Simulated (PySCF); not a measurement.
# doublet [N2]+ at 5 levels

Aim: a comparison of 5 runs (U-r2SCAN/def2-TZVPPD, U-wB97X/def2-TZVPPD, UBLYP/def2-TZVPPD, UM06-2X/def2-TZVPPD, USCS-MP2/def2-TZVPPD) of doublet [N2]+. 

Program for the calculation: PySCF 2.14.0.

3 further runs of the same task are left out: 3 set aside as unsound or not needed. Runs told in other sessions of the task aren't counted.

**1. The system as given**

[N2]+: 2 atoms, total charge +1, spin state doublet. SMILES of the parent species: `N#N`. The coordinates come from a PBE0-D4/def2-TZVP relaxation. That shape belongs to the parent species and isn't relaxed for this state.

Bond lengths: N1–N2 1.090 Å.

**2. The energy at U-r2SCAN/def2-TZVPPD (run 1)**

The input, run.py:

```python
from pyscf import gto, dft

mol = gto.M(
    atom='N 0.465500 -0.150300 0.239800; N -0.465500 0.150300 -0.239800',
    basis='def2-tzvppd',
    spin=1,
    verbose=3,
    max_memory=1860,
    charge=1,
)

mf = dft.UKS(mol)
mf.xc = 'r2scan'
mf.conv_tol = 1e-10
mf.grids.level = 5
mf.kernel()
if not mf.converged:
    mf = mf.newton().run(mf.mo_coeff, mf.mo_occ)

e_tot = mf.e_tot
print('E(%s) = %.9f' % ('R2SCAN', e_tot))
```

On the command line:

```sh
$ OMP_NUM_THREADS=1 python run.py
```

The program printed:

```text
converged SCF energy = -108.939567743519  <S^2> = 0.7544654  2S+1 = 2.0044604
E(R2SCAN) = -108.939567744
```

Run time: 14 s. Hardware: 1 thread of Arm Neoverse V1, shared host; peak memory 0.39 GiB.

**3. The energy at U-wB97X/def2-TZVPPD (run 2)**

The input, job.py:

```python
from pyscf import gto, dft

mol = gto.M(
    atom='''
N        0.465500      -0.150300       0.239800
N       -0.465500       0.150300      -0.239800
''',
    basis='def2-tzvppd',
    max_memory=1860,
    charge=1,
    verbose=3,
    spin=1,
)

mf = dft.UKS(mol)
mf.xc = 'wb97x'
mf.conv_tol = 1e-10
mf.grids.level = 5
mf.kernel()
if not mf.converged:
    mf = mf.newton().run(mf.mo_coeff, mf.mo_occ)

energy = mf.e_tot
print('Final energy', energy)
```

On the command line:

```sh
$ OMP_NUM_THREADS=1 python job.py
```

The program printed:

```text
converged SCF energy = -108.959984432999  <S^2> = 0.75419524  2S+1 = 2.0041909
Final energy -108.95998443299918
```

Wall time 8.7 s (1 thread of Arm Neoverse V1, shared host); peak memory 0.34 GiB.

Runs 3 to 4 aren't shown in full; the table further down has their settings and results.

**4. The energy at USCS-MP2/def2-TZVPPD (run 5)**

The input, job.py:

```python
from pyscf import gto, mp

molecule = gto.M(
    atom='''
N      0.879668    -0.284026     0.453156
N     -0.879668     0.284026    -0.453156
''',
    max_memory=1860,
    charge=1,
    unit='bohr',
    spin=1,
    verbose=3,
    basis='def2-tzvppd',
)

mf = molecule.UHF()
mf.conv_tol = 1e-10
mf.kernel()
if not mf.converged:
    mf = mf.newton().run(mf.mo_coeff, mf.mo_occ)

pt = mp.MP2(mf, frozen=2).run()
e_final = mf.e_tot + 1.2 * pt.e_corr_os + pt.e_corr_ss / 3
print('Final energy', e_final)
```

On the command line:

```sh
$ OMP_NUM_THREADS=1 python job.py
```

The program printed:

```text
converged SCF energy = -108.413950974768  <S^2> = 0.76680182  2S+1 = 2.0167318
E(UMP2) = -108.796993203389  E_corr = -0.38304222862124
E(SCS-UMP2) = -108.786276310761  E_corr = -0.372325335992953
Final energy -108.78627631076112
```

It took 1.8 s on 1 thread of Arm Neoverse V1, shared host; peak memory 0.15 GiB.

**5. The series**

```csv
run,level,integration grid,frozen core orbitals,energy (Eh),HOMO energy (eV),LUMO energy (eV),⟨S²⟩,wall time
1,U-r2SCAN/def2-TZVPPD,5,–,-108.939568,-22.97,-20.41,0.754,14 s
2,U-wB97X/def2-TZVPPD,5,–,-108.959984,-26.79,-16.99,0.754,8.7 s
3,UBLYP/def2-TZVPPD,5,–,-108.996413,-22.45,-20.61,0.752,5.4 s
4,UM06-2X/def2-TZVPPD,5,–,-108.945451,-25.65,-18.43,0.753,14 s
5,USCS-MP2/def2-TZVPPD,–,2,-108.786276,-28.04,-14.21,0.767,1.8 s
```

**6. Outcome**

| quantity | value |
| --- | --- |
| run 5: total energy | -108.78628 Eh |
| run 5: HOMO energy (Hartree–Fock orbitals) (highest over α and β) | -28.04 eV |
| run 5: LUMO energy (Hartree–Fock orbitals) (lowest over α and β) | -14.21 eV |
| run 5: correlation energy (2 core orbitals frozen) | -372.3 mEh |
| run 5: ⟨S²⟩ of the reference determinant | 0.767 |

**Reading.** Totals of different functionals can't be ranked against each other. All runs together took 44 s, the longest 14 s.
